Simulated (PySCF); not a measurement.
Point-charge models of `CC(N)(C)C` against its computed dipole.

Coordinates (GFN2-xTB, Å) and charges (e) from the PBE0/pcSseg-1 density (PySCF):

```csv
atom,x,y,z,Mulliken,IAO,Hirshfeld,ESP-fitted
C1,-0.833,-1.097,-0.479,-0.1540,-0.4337,-0.1294,-0.6517
C2,0.003,0.044,0.124,-0.4151,+0.1610,+0.0677,+0.8205
C3,-0.348,1.363,-0.569,-0.1563,-0.4195,-0.1228,-0.5512
C4,1.494,-0.255,-0.053,-0.1571,-0.4195,-0.1227,-0.5820
N5,-0.243,0.219,1.552,-0.3778,-0.5788,-0.2340,-1.0310
H6,-1.896,-0.905,-0.339,+0.0976,+0.1311,+0.0339,+0.1378
H7,-0.640,-1.193,-1.544,+0.0993,+0.1345,+0.0375,+0.1586
H8,-0.589,-2.044,0.000,+0.0978,+0.1313,+0.0338,+0.1382
H9,-1.412,1.569,-0.477,+0.0987,+0.1308,+0.0366,+0.1355
H10,0.201,2.176,-0.104,+0.1172,+0.1467,+0.0386,+0.1446
H11,-0.093,1.319,-1.624,+0.1034,+0.1350,+0.0395,+0.1254
H12,1.750,-0.305,-1.107,+0.1036,+0.1354,+0.0396,+0.1332
H13,1.751,-1.203,0.414,+0.0989,+0.1307,+0.0367,+0.1439
H14,2.080,0.531,0.417,+0.1172,+0.1467,+0.0387,+0.1526
H15,-1.224,0.418,1.720,+0.1633,+0.2341,+0.1033,+0.3633
H16,-0.008,-0.628,2.058,+0.1634,+0.2342,+0.1032,+0.3623
```

Problem. Form Σ q r in debye for every column and set it beside the full dipole.

Solution. The full density gives (-0.70, -0.92, -0.32) D, 1.20 D in size; dipole vectors point from the negative to the positive end.

| scheme | μx | μy | μz | size (D) | share of the full size (%) | angle to the full dipole (°) |
| --- | --- | --- | --- | --- | --- | --- |
| Mulliken | 0.02 | -0.42 | -1.38 | 1.45 | 121 | 62 |
| IAO | -0.36 | -0.59 | -0.52 | 0.87 | 73 | 22 |
| Hirshfeld | -0.21 | -0.24 | 0.03 | 0.33 | 27 | 21 |
| ESP-fitted | -0.69 | -0.91 | -0.34 | 1.19 | 100 | 1 |

Problem. Which set comes closest?

Solution. Length of the difference vector: ESP-fitted 0.02 D, IAO 0.51 D, Hirshfeld 0.90 D, Mulliken 1.38 D. Closest: ESP-fitted. ESP charges are fitted to the potential around the molecule, whose slowest-falling term is the dipole's. The schemes that divide the density aren't constrained to reproduce the dipole.

Problem. What is left for the Hirshfeld atoms' own dipoles?

Solution. The shares of the density sum to the whole, so what Σ q r misses lies in dipoles about the nuclei. The atomic dipoles sum to (-0.70, -0.92, -0.32) − (-0.21, -0.24, 0.03) = (-0.49, -0.68, -0.35) D, 0.90 D in size.

Problem. With the origin at the mean of the coordinates, (0.000, 0.001, -0.001) Å, which are the largest single terms, by size, of the IAO dipole along the direction of the full one?

Solution. C1 -3.03, C3 +1.39, C4 +1.33, H10 -1.24, N5 +1.23 D; all 16 atoms together +0.81 D. The single terms depend on the origin, their sum doesn't.

Problem. Give the size of the full dipole in other units.

Solution. 1.20 D = 0.471 au = 0.249 e·Å = 3.99 × 10⁻³⁰ C·m.

Geometry: GFN2-xTB; no solvent, vibrations or thermal averaging.

These values come from a run that also computed NMR shieldings. The run took about 10 s of CPU time (one thread, shared machine).

Conformer computed: `[CH3:1][C:2]([CH3:3])([CH3:4])[NH2:5]`: H–N5–C2–C1 -59°, H–N5–C2–C1 60°.
